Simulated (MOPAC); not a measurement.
**C3H6F2O (SMILES CC(O)(F)CF) at RM1**

Aim: the adiabatic ionisation energy of C3H6F2O at RM1, from 2 runs. 

The results are computed with MOPAC 23.2.5.

8 further runs of the same task are left out: 3 that didn't finish, 5 set aside as unsound or not needed.

### 1 Starting point

The species is C3H6F2O (12 atoms), meant as a singlet with charge 0. SMILES: `CC(O)(F)CF`. All atoms were displaced at random from a relaxed shape. The run starts from this shape.

Bond lengths: C1–C2 1.501 Å, C2–O3 1.411 Å, C2–F4 1.390 Å, C2–C5 1.519 Å, C5–F6 1.359 Å, C1–H7 1.096 Å, C1–H8 1.109 Å, C1–H9 1.095 Å, O3–H10 0.976 Å, C5–H11 1.089 Å, C5–H12 1.109 Å. Some angles: C1–C2–O3 112.8°, C1–C2–F4 107.8°, C1–C2–C5 115.1°, O3–C2–F4 108.8°, O3–C2–C5 104.1°, F4–C2–C5 108.1°, C2–C5–F6 109.5°, C2–C1–H7 109.3°, C2–C1–H8 108.8°, C2–C1–H9 110.9°.

### 2 A geometry optimisation at RM1

Contents of job.mop:

```
rm1 cycles=300 precise bonds ef disp gnorm=0.01 aux(precision=6) threads=1
C3H6F2O optimise

C     -1.224256 1     0.370077 1    -0.231961 1
C      0.206275 1    -0.065126 1    -0.360951 1
O      0.333714 1    -1.421842 1    -0.725757 1
F      0.803439 1     0.720395 1    -1.340604 1
C      1.032321 1     0.055152 1     0.908403 1
F      0.960176 1     1.328537 1     1.376274 1
H     -1.727179 1    -0.254176 1     0.515713 1
H     -1.248193 1     1.430045 1     0.094486 1
H     -1.749246 1     0.273880 1    -1.188422 1
H     -0.271911 1    -1.588922 1    -1.473134 1
H      0.651249 1    -0.641427 1     1.653365 1
H      2.092268 1    -0.178216 1     0.681882 1
```

On the command line:

```sh
mopac job.mop
```

job.out:

```text
MOPAC v23.2.5
RM1 CALCULATION RESULTS

 *  RM1        - The RM1 Hamiltonian to be used
 *  PRECISE    - TIGHTER CRITERIA TO BE USED
 *  EF         - USE EF ROUTINE FOR MINIMUM SEARCH
 *  THREADS=1  - MULTI-THREADING NOT USED
 *  CYCLES=    - DO A MAXIMUM OF 300 STEPS
 *  GNORM      - EXIT WHEN GRADIENT NORM DROPS BELOW 0.010
 *  AUX        - OUTPUT AUXILIARY INFORMATION
 *  DISP       - PRINT DISPERSION AND HYDROGEN BOND ENERGIES
 *  BONDS      - FINAL BOND-ORDER MATRIX TO BE PRINTED
rm1 cycles=300 precise bonds ef disp gnorm=0.01 aux(precision=6) threads=1
 C3H6F2O optimise

   ATOM   CHEMICAL          X               Y               Z
  NUMBER   SYMBOL      (ANGSTROMS)     (ANGSTROMS)     (ANGSTROMS)

     1       C         -1.22425600  *   0.37007700  *  -0.23196100  *
     2       C          0.20627500  *  -0.06512600  *  -0.36095100  *
     3       O          0.33371400  *  -1.42184200  *  -0.72575700  *
     4       F          0.80343900  *   0.72039500  *  -1.34060400  *
     5       C          1.03232100  *   0.05515200  *   0.90840300  *
     6       F          0.96017600  *   1.32853700  *   1.37627400  *
     7       H         -1.72717900  *  -0.25417600  *   0.51571300  *
     8       H         -1.24819300  *   1.43004500  *   0.09448600  *
     9       H         -1.74924600  *   0.27388000  *  -1.18842200  *
    10       H         -0.27191100  *  -1.58892200  *  -1.47313400  *
    11       H          0.65124900  *  -0.64142700  *   1.65336500  *
    12       H          2.09226800  *  -0.17821600  *   0.68188200  *

          CARTESIAN COORDINATES

    NO.       ATOM           X           Y           Z

     1         C         -1.2243      0.3701     -0.2320
     2         C          0.2063     -0.0651     -0.3610
     3         O          0.3337     -1.4218     -0.7258
     4         F          0.8034      0.7204     -1.3406
     5         C          1.0323      0.0552      0.9084
     6         F          0.9602      1.3285      1.3763
     7         H         -1.7272     -0.2542      0.5157
     8         H         -1.2482      1.4300      0.0945
     9         H         -1.7492      0.2739     -1.1884
    10         H         -0.2719     -1.5889     -1.4731
    11         H          0.6512     -0.6414      1.6534
    12         H          2.0923     -0.1782      0.6819

           Empirical Formula: C3 H6 O F2  =    12 atoms

      MOLECULAR POINT GROUP   :   C1

      RHF CALCULATION, NO. OF DOUBLY OCCUPIED LEVELS = 19

          Geometry optimization using EF

          DIAGONAL MATRIX USED AS START HESSIAN

 CYCLE:     1 TIME:   0.000 TIME LEFT:  2.00D  GRAD.:   103.597 HEAT: -155.7670
 CYCLE:     2 TIME:   0.016 TIME LEFT:  2.00D  GRAD.:    42.678 HEAT: -158.2184
 CYCLE:     3 TIME:   0.000 TIME LEFT:  2.00D  GRAD.:    50.140 HEAT: -159.0632
 CYCLE:     4 TIME:   0.008 TIME LEFT:  2.00D  GRAD.:    33.186 HEAT: -159.7239
 CYCLE:     5 TIME:   0.000 TIME LEFT:  2.00D  GRAD.:    43.785 HEAT: -159.8834
 CYCLE:     6 TIME:   0.008 TIME LEFT:  2.00D  GRAD.:    39.253 HEAT: -160.0907
 CYCLE:     7 TIME:   0.008 TIME LEFT:  2.00D  GRAD.:    18.573 HEAT: -160.3349
 CYCLE:     8 TIME:   0.008 TIME LEFT:  2.00D  GRAD.:    10.347 HEAT: -160.4213
 CYCLE:     9 TIME:   0.000 TIME LEFT:  2.00D  GRAD.:    10.183 HEAT: -160.4676
 CYCLE:    10 TIME:   0.008 TIME LEFT:  2.00D  GRAD.:    10.121 HEAT: -160.5055
 CYCLE:    11 TIME:   0.000 TIME LEFT:  2.00D  GRAD.:     8.358 HEAT: -160.5221
 CYCLE:    12 TIME:   0.008 TIME LEFT:  2.00D  GRAD.:     7.794 HEAT: -160.5319
 CYCLE:    13 TIME:   0.000 TIME LEFT:  2.00D  GRAD.:     5.699 HEAT: -160.5458
 CYCLE:    14 TIME:   0.008 TIME LEFT:  2.00D  GRAD.:     4.597 HEAT: -160.5518
 CYCLE:    15 TIME:   0.000 TIME LEFT:  2.00D  GRAD.:     3.159 HEAT: -160.5583
 CYCLE:    16 TIME:   0.008 TIME LEFT:  2.00D  GRAD.:     2.691 HEAT: -160.5638
 CYCLE:    17 TIME:   0.000 TIME LEFT:  2.00D  GRAD.:     1.654 HEAT: -160.5694
 CYCLE:    18 TIME:   0.008 TIME LEFT:  2.00D  GRAD.:     2.211 HEAT: -160.5782
 CYCLE:    19 TIME:   0.000 TIME LEFT:  2.00D  GRAD.:     2.583 HEAT: -160.5816
 CYCLE:    20 TIME:   0.008 TIME LEFT:  2.00D  GRAD.:     1.776 HEAT: -160.5866
 CYCLE:    21 TIME:   0.000 TIME LEFT:  2.00D  GRAD.:     1.948 HEAT: -160.5981
 CYCLE:    22 TIME:   0.008 TIME LEFT:  2.00D  GRAD.:     1.944 HEAT: -160.6040
 CYCLE:    23 TIME:   0.000 TIME LEFT:  2.00D  GRAD.:     1.498 HEAT: -160.6112
 CYCLE:    24 TIME:   0.008 TIME LEFT:  2.00D  GRAD.:     1.288 HEAT: -160.6138
 CYCLE:    25 TIME:   0.000 TIME LEFT:  2.00D  GRAD.:     1.278 HEAT: -160.6177
 CYCLE:    26 TIME:   0.008 TIME LEFT:  2.00D  GRAD.:     1.188 HEAT: -160.6198
 CYCLE:    27 TIME:   0.000 TIME LEFT:  2.00D  GRAD.:     0.945 HEAT: -160.6230
 CYCLE:    28 TIME:   0.008 TIME LEFT:  2.00D  GRAD.:     0.943 HEAT: -160.6252
 CYCLE:    29 TIME:   0.000 TIME LEFT:  2.00D  GRAD.:     0.854 HEAT: -160.6272
 CYCLE:    30 TIME:   0.008 TIME LEFT:  2.00D  GRAD.:     0.755 HEAT: -160.6288
 CYCLE:    31 TIME:   0.000 TIME LEFT:  2.00D  GRAD.:     0.746 HEAT: -160.6300
 CYCLE:    32 TIME:   0.008 TIME LEFT:  2.00D  GRAD.:     0.913 HEAT: -160.6316
 CYCLE:    33 TIME:   0.000 TIME LEFT:  2.00D  GRAD.:     1.125 HEAT: -160.6338
 CYCLE:    34 TIME:   0.008 TIME LEFT:  2.00D  GRAD.:     1.167 HEAT: -160.6371
 CYCLE:    35 TIME:   0.000 TIME LEFT:  2.00D  GRAD.:     0.895 HEAT: -160.6391
 CYCLE:    36 TIME:   0.008 TIME LEFT:  2.00D  GRAD.:     0.767 HEAT: -160.6411
 CYCLE:    37 TIME:   0.000 TIME LEFT:  2.00D  GRAD.:     0.496 HEAT: -160.6417
 CYCLE:    38 TIME:   0.008 TIME LEFT:  2.00D  GRAD.:     0.252 HEAT: -160.6422
 CYCLE:    39 TIME:   0.000 TIME LEFT:  2.00D  GRAD.:     0.199 HEAT: -160.6424
 CYCLE:    40 TIME:   0.008 TIME LEFT:  2.00D  GRAD.:     0.201 HEAT: -160.6426
 CYCLE:    41 TIME:   0.000 TIME LEFT:  2.00D  GRAD.:     0.213 HEAT: -160.6427
 CYCLE:    42 TIME:   0.008 TIME LEFT:  2.00D  GRAD.:     0.470 HEAT: -160.6432
 CYCLE:    43 TIME:   0.000 TIME LEFT:  2.00D  GRAD.:     0.506 HEAT: -160.6436
 CYCLE:    44 TIME:   0.008 TIME LEFT:  2.00D  GRAD.:     0.810 HEAT: -160.6448
 CYCLE:    45 TIME:   0.000 TIME LEFT:  2.00D  GRAD.:     0.502 HEAT: -160.6454
 CYCLE:    46 TIME:   0.008 TIME LEFT:  2.00D  GRAD.:     0.279 HEAT: -160.6459
 CYCLE:    47 TIME:   0.000 TIME LEFT:  2.00D  GRAD.:     0.081 HEAT: -160.6461
 CYCLE:    48 TIME:   0.008 TIME LEFT:  2.00D  GRAD.:     0.064 HEAT: -160.6461
 CYCLE:    49 TIME:   0.000 TIME LEFT:  2.00D  GRAD.:     0.052 HEAT: -160.6461
 CYCLE:    50 TIME:   0.008 TIME LEFT:  2.00D  GRAD.:     0.056 HEAT: -160.6461
 CYCLE:    51 TIME:   0.000 TIME LEFT:  2.00D  GRAD.:     0.012 HEAT: -160.6461
 CYCLE:    52 TIME:   0.008 TIME LEFT:  2.00D  GRAD.:     0.010 HEAT: -160.6461
 CYCLE:    53 TIME:   0.000 TIME LEFT:  2.00D  GRAD.:     0.008 HEAT: -160.6461

     GRADIENT =  0.00813 IS LESS THAN CUTOFF =  0.01000

 -------------------------------------------------------------------------------
 rm1 cycles=300 precise bonds ef disp gnorm=0.01 aux(precision=6) threads=1
 C3H6F2O optimise

     GEOMETRY OPTIMISED USING EIGENVECTOR FOLLOWING (EF).
     SCF FIELD WAS ACHIEVED

                              RM1 CALCULATION

          FINAL HEAT OF FORMATION =       -160.64615 KCAL/MOL =    -672.14347 KJ/MOL

          TOTAL ENERGY            =     -40438.34856 KCAL/MOL = ELECTRONIC ENERGY + CORE-CORE REPULSION
          ENERGY OF ATOMS         =      40277.70241 KCAL/MOL
                              SUM =       -160.64615 KCAL/MOL
          DISPERSION ENERGY       =          0.00000 KCAL/MOL
                              SUM =       -160.64615 KCAL/MOL = FINAL HEAT OF FORMATION

          TOTAL ENERGY            =      -1753.57276 EV
          ELECTRONIC ENERGY       =      -5487.70182 EV
          CORE-CORE REPULSION     =       3734.12906 EV
          COSMO AREA              =        118.87 SQUARE ANGSTROMS
          COSMO VOLUME            =        108.05 CUBIC ANGSTROMS

          GRADIENT NORM           =          0.00813          =       0.00235 PER ATOM
          IONIZATION POTENTIAL    =         11.952792 EV
          HOMO LUMO ENERGIES (EV) =        -11.953  2.461
          NO. OF FILLED LEVELS    =         19
          MOLECULAR WEIGHT        =         96.0766         POINT GROUP:  C1

          MOLECULAR DIMENSIONS (Angstroms)

            Atom       Atom       Distance
            H    12    H     9     4.40044
            H    10    F     6     3.80263
            H    11    F     4     3.00380

          SCF CALCULATIONS        =         60

          WALL-CLOCK TIME         =      0.234 SECONDS
          COMPUTATION TIME        =      0.193 SECONDS

   ATOM   CHEMICAL          X               Y               Z
  NUMBER   SYMBOL      (ANGSTROMS)     (ANGSTROMS)     (ANGSTROMS)

     1       C         -1.25354755  *   0.36031244  *  -0.20948682  *
     2       C          0.21355216  *  -0.05579297  *  -0.39100714  *
     3       O          0.35370759  *  -1.38705892  *  -0.76828268  *
     4       F          0.80438026  *   0.67463386  *  -1.36013253  *
     5       C          1.02364641  *   0.06222353  *   0.94918155  *
     6       F          1.01260923  *   1.34672907  *   1.35624099  *
     7       H         -1.75721007  *  -0.27938275  *   0.52770312  *
     8       H         -1.33847158  *   1.39848741  *   0.14167070  *
     9       H         -1.82655509  *   0.29737356  *  -1.14547322  *
    10       H         -0.17748803  *  -1.56276500  *  -1.55235197  *
    11       H          0.56635690  *  -0.58216753  *   1.73041942  *
    12       H          2.07490720  *  -0.27217302  *   0.80851663  *

                             CARTESIAN COORDINATES

   1    C       -1.253547550     0.360312440    -0.209486817
   2    C        0.213552158    -0.055792968    -0.391007144
   3    O        0.353707593    -1.387058921    -0.768282682
   4    F        0.804380257     0.674633862    -1.360132527
   5    C        1.023646412     0.062223528     0.949181555
   6    F        1.012609226     1.346729072     1.356240987
   7    H       -1.757210074    -0.279382753     0.527703117
   8    H       -1.338471579     1.398487408     0.141670705
   9    H       -1.826555094     0.297373557    -1.145473224
  10    H       -0.177488030    -1.562765001    -1.552351967
  11    H        0.566356902    -0.582167528     1.730419417
  12    H        2.074907202    -0.272173016     0.808516627

           Empirical Formula: C3 H6 O F2  =    12 atoms

      MOLECULAR POINT GROUP   :   C1

                  EIGENVALUES
 -42.41255 -41.25826 -36.67440 -30.78347 -27.47237 -22.64519 -19.64417 -18.59351
 -18.18115 -17.29498 -17.15745 -16.22331 -15.76338 -14.30538 -13.68083 -13.41774
 -12.64887 -12.55156 -11.95279   2.46143   3.07839   3.20223   3.48831   3.92356
   3.98207   4.18096   4.71700   4.91232   4.97061   5.60216

              NET ATOMIC CHARGES AND DIPOLE CONTRIBUTIONS

  ATOM NO.   TYPE          CHARGE      No. of ELECS.   s-Pop       p-Pop
    1          C          -0.269346        4.2693     1.17068     3.09867
    2          C           0.298989        3.7010     1.19009     2.51092
    3          O          -0.356445        6.3564     1.84805     4.50839
    4          F          -0.223622        7.2236     1.91797     5.30565
    5          C           0.083874        3.9161     1.17470     2.74143
    6          F          -0.211080        7.2111     1.91523     5.29585
    7          H           0.092249        0.9078     0.90775
    8          H           0.105643        0.8944     0.89436
    9          H           0.086225        0.9138     0.91377
   10          H           0.222044        0.7780     0.77796
   11          H           0.080749        0.9193     0.91925
   12          H           0.090721        0.9093     0.90928
 DIPOLE           X         Y         Z       TOTAL
 POINT-CHG.    -1.435    -1.539     0.692     2.215
 HYBRID        -0.463     0.271    -0.548     0.767
 SUM           -1.898    -1.267     0.145     2.287

          ATOMIC ORBITAL ELECTRON POPULATIONS

     Atom    s        px        py        pz
    1  C   1.17068   0.96133   1.07246   1.06488
    2  C   1.19009   0.89719   0.76458   0.84915
    3  O   1.84805   1.72638   1.27788   1.50414
    4  F   1.91797   1.85783   1.79436   1.65346
    5  C   1.17470   1.01777   0.78836   0.93529
    6  F   1.91523   1.98158   1.39851   1.91576
    7  H   0.90775
    8  H   0.89436
    9  H   0.91377
   10  H   0.77796
   11  H   0.91925
   12  H   0.90928

          BONDING CONTRIBUTION OF EACH M.O.

  0.7914  0.6013  0.8896  1.3958  1.5982  1.4242  1.5995  0.9074  0.9613  1.2348
  0.7052  0.8278  0.6487  1.2276  1.8642  1.2989  1.0166  1.2286  1.4167 -2.1010
 -1.9516 -1.9860 -1.9849 -1.9597 -2.0046 -1.9948 -1.9082 -1.9528 -1.9011 -1.8932

            (VALENCIES)   BOND ORDERS

     1  C     (3.958)     7  H 0.981     9  H 0.981     8  H 0.978     2  C 0.953     3  O 0.024     4  F 0.021
                          5  C 0.014

     2  C     (3.837)     3  O 0.986     1  C 0.953     4  F 0.933     5  C 0.920     6  F 0.021

     3  O     (2.002)     2  C 0.986    10  H 0.926     4  F 0.047     1  C 0.024

     4  F     (1.034)     2  C 0.933     3  O 0.047     1  C 0.021     5  C 0.019

     5  C     (3.878)    11  H 0.967     6  F 0.965    12  H 0.965     2  C 0.920     4  F 0.019    10  H 0.014
                          1  C 0.014

     6  F     (1.020)     5  C 0.965     2  C 0.021    11  H 0.013    12  H 0.012

     7  H     (0.991)     1  C 0.981

     8  H     (0.989)     1  C 0.978

     9  H     (0.993)     1  C 0.981

    10  H     (0.951)     3  O 0.926     5  C 0.014

    11  H     (0.993)     5  C 0.967     6  F 0.013

    12  H     (0.992)     5  C 0.965     6  F 0.012

 *                    *
 * JOB ENDED NORMALLY *
 *                    *

 TOTAL JOB TIME:             0.24 SECONDS

 == MOPAC DONE ==
```

Wall time 0.28 s (1 thread of AMD EPYC 7R43 (Zen 3), shared host).

Step by step:

| step | energy from the first frame kept (eV) | largest force (eV/Å) |
| --- | --- | --- |
| 0 | 0.0000 | 2.9803 |
| 3 | -0.1716 | 0.9269 |
| 6 | -0.1981 | 0.4517 |
| 9 | -0.2055 | 0.2066 |
| 12 | -0.2072 | 0.1341 |
| 15 | -0.2080 | 0.0732 |
| 18 | -0.2088 | 0.0504 |
| 21 | -0.2098 | 0.0357 |
| 24 | -0.2103 | 0.0222 |
| 27 | -0.2107 | 0.0195 |
| 30 | -0.2109 | 0.0145 |
| 33 | -0.2112 | 0.0240 |
| 36 | -0.2114 | 0.0122 |
| 39 | -0.2114 | 0.0050 |
| 42 | -0.2115 | 0.0100 |
| 45 | -0.2116 | 0.0066 |
| 48 | -0.2116 | 0.0011 |
| 51 | -0.2116 | 0.0002 |
| 52 | -0.2116 | 0.0002 |

After the run. Bond lengths: C1–C2 1.536 Å, C2–O3 1.391 Å, C2–F4 1.350 Å, C2–C5 1.570 Å, C5–F6 1.348 Å, C1–H7 1.098 Å, C1–H8 1.099 Å, C1–H9 1.099 Å, O3–H10 0.963 Å, C5–H11 1.111 Å, C5–H12 1.112 Å. Some angles: C1–C2–O3 112.8°, C1–C2–F4 110.9°, C1–C2–C5 111.8°, O3–C2–F4 106.2°, O3–C2–C5 104.6°, F4–C2–C5 110.3°, C2–C5–F6 109.0°, C2–C1–H7 111.1°, C2–C1–H8 111.6°, C2–C1–H9 112.4°.

### 3 The doublet cation: a structure relaxation at RM1

Contents of run.mop:

```
RM1 DISP GNORM=0.05 CHARGE=1 CYCLES=300 DOUBLET AUX(PRECISION=9) THREADS=1
RM1 optimise

C     -1.253548 +1     0.360312 +1    -0.209487 +1
C      0.213552 +1    -0.055793 +1    -0.391007 +1
O      0.353708 +1    -1.387059 +1    -0.768283 +1
F      0.804380 +1     0.674634 +1    -1.360133 +1
C      1.023646 +1     0.062224 +1     0.949182 +1
F      1.012609 +1     1.346729 +1     1.356241 +1
H     -1.757210 +1    -0.279383 +1     0.527703 +1
H     -1.338472 +1     1.398487 +1     0.141671 +1
H     -1.826555 +1     0.297374 +1    -1.145473 +1
H     -0.177488 +1    -1.562765 +1    -1.552352 +1
H      0.566357 +1    -0.582168 +1     1.730419 +1
H      2.074907 +1    -0.272173 +1     0.808517 +1
```

On the command line:

```sh
mopac run.mop
```

run.out (excerpt; [...] marks lines left out):

```text
MOPAC v23.2.5
RM1 CALCULATION RESULTS
[...]
 *  GNORM      - EXIT WHEN GRADIENT NORM DROPS BELOW 0.050
[...]
           Empirical Formula: C3 H6 O F2  =    12 atoms
      MOLECULAR POINT GROUP   :   C1
[...]
 CYCLE:     1 TIME:   0.078 TIME LEFT:  2.00D  GRAD.:    99.983 HEAT:  106.0316
[...]
 CYCLE:    86 TIME:   0.000 TIME LEFT:  2.00D  GRAD.:     0.084 HEAT:  81.96236
[...]
     SCF FIELD WAS ACHIEVED
[...]
                              SUM =         81.96235 KCAL/MOL = FINAL HEAT OF FORMATION
          TOTAL ENERGY            =      -1743.05226 EV
          ELECTRONIC ENERGY       =      -5396.59650 EV
          CORE-CORE REPULSION     =       3653.54423 EV
          COSMO AREA              =        122.94 SQUARE ANGSTROMS
          COSMO VOLUME            =        113.11 CUBIC ANGSTROMS
          GRADIENT NORM           =          0.08394          =       0.02423 PER ATOM
          IONIZATION POTENTIAL    =         15.883712 EV
          ALPHA SOMO LUMO (EV)    =        -15.884 -6.891
          BETA  SOMO LUMO (EV)    =        -18.143 -7.666
          NO. OF ALPHA ELECTRONS  =         19
          NO. OF BETA  ELECTRONS  =         18
          MOLECULAR WEIGHT        =         96.0766         POINT GROUP:  C1
[...]
              NET ATOMIC CHARGES AND DIPOLE CONTRIBUTIONS
  ATOM NO.   TYPE          CHARGE      No. of ELECS.   s-Pop       p-Pop
    1          C          -0.109205        4.1092     1.26069     2.84851
    2          C           0.388344        3.6117     1.28012     2.33153
    3          O          -0.191191        6.1912     1.82520     4.36599
    4          F          -0.092090        7.0921     1.90750     5.18459
    5          C           0.130114        3.8699     1.17864     2.69125
    6          F          -0.146807        7.1468     1.91498     5.23183
    7          H           0.124557        0.8754     0.87544
    8          H           0.138634        0.8614     0.86137
    9          H           0.118351        0.8816     0.88165
   10          H           0.321972        0.6780     0.67803
   11          H           0.153743        0.8463     0.84626
   12          H           0.163579        0.8364     0.83642
 DIPOLE           X         Y         Z       TOTAL
 POINT-CHG.    -1.487    -3.571     0.012     3.868
 HYBRID        -0.268     0.303    -1.172     1.239
 SUM           -1.755    -3.269    -1.160     3.887
[...]
 * JOB ENDED NORMALLY *
[...]
```

It took 0.59 s on 1 thread of AMD EPYC 7R43 (Zen 3), shared host.

The path in brief:

```
step  energy from the first frame kept (eV)  largest force (eV/Å)
   0                                 0.0000                2.8027
   4                                -0.5621                2.1867
   8                                -0.8791                1.6093
  12                                -0.9680                1.0867
  16                                -1.0208                0.1709
  20                                -1.0352                0.0835
  24                                -1.0393                0.0697
  28                                -1.0417                0.0523
  32                                -1.0424                0.0156
  36                                -1.0427                0.0339
  40                                -1.0434                0.0201
  44                                -1.0436                0.0063
  48                                -1.0437                0.0035
  52                                -1.0437                0.0025
  56                                -1.0437                0.0076
  60                                -1.0437                0.0101
  64                                -1.0437                0.0051
  68                                -1.0437                0.0042
  72                                -1.0437                0.0024
  76                                -1.0437                0.0031
  80                                -1.0437                0.0017
  84                                -1.0437                0.0079
  85                                -1.0437                0.0023
```

After the run. Bond lengths: C2–O3 1.307 Å, C2–F4 1.303 Å, C2–C5 1.554 Å, C5–F6 1.337 Å, C1–H7 1.081 Å, C1–H8 1.082 Å, C1–H9 1.081 Å, O3–H10 0.985 Å, C5–H11 1.117 Å, C5–H12 1.122 Å. Some angles: O3–C2–F4 116.4°, O3–C2–C5 117.1°, F4–C2–C5 121.5°, C2–C5–F6 108.4°, C2–O3–H10 116.8°, C2–C5–H11 110.6°, C2–C5–H12 106.9°, F6–C5–H11 111.4°, F6–C5–H12 111.0°, H11–C5–H12 108.4°. A long bond or contact: C1–C2 2.173 Å.

### 4 Outcome

Level: RM1.

| quantity | value |
| --- | --- |
| run 1, RM1: total energy at the end | -64.44261 Eh |
| run 1, RM1: dipole moment | 2.29 D |
| run 1, RM1: HOMO energy | -11.95 eV |
| run 1, RM1: LUMO energy | 2.46 eV |
| run 1, RM1: HOMO–LUMO gap | 14.41 eV |
| run 1, RM1: heat of formation | -160.6 kcal/mol |
| doublet cation: total energy at the end | -64.05599 Eh |
| doublet cation: HOMO energy (over α and β) | -15.88 eV |
| doublet cation: LUMO energy (over α and β) | -7.67 eV |
| doublet cation: heat of formation | 82.0 kcal/mol |
| doublet cation: ⟨S²⟩ | 0.758 |
| adiabatic ionisation energy (to the doublet cation, no zero-point term) | 10.521 eV |

The adiabatic ionisation energy (to the doublet cation, no zero-point term) is 10.52 eV (243 kcal/mol). The second species lost a bond as it relaxed, so this leads to another structure. The optimisation (run 1, RM1) took 52 steps and changed the energy by -0.212 eV. The optimisation (doublet cation) took 85 steps and changed the energy by -1.044 eV.
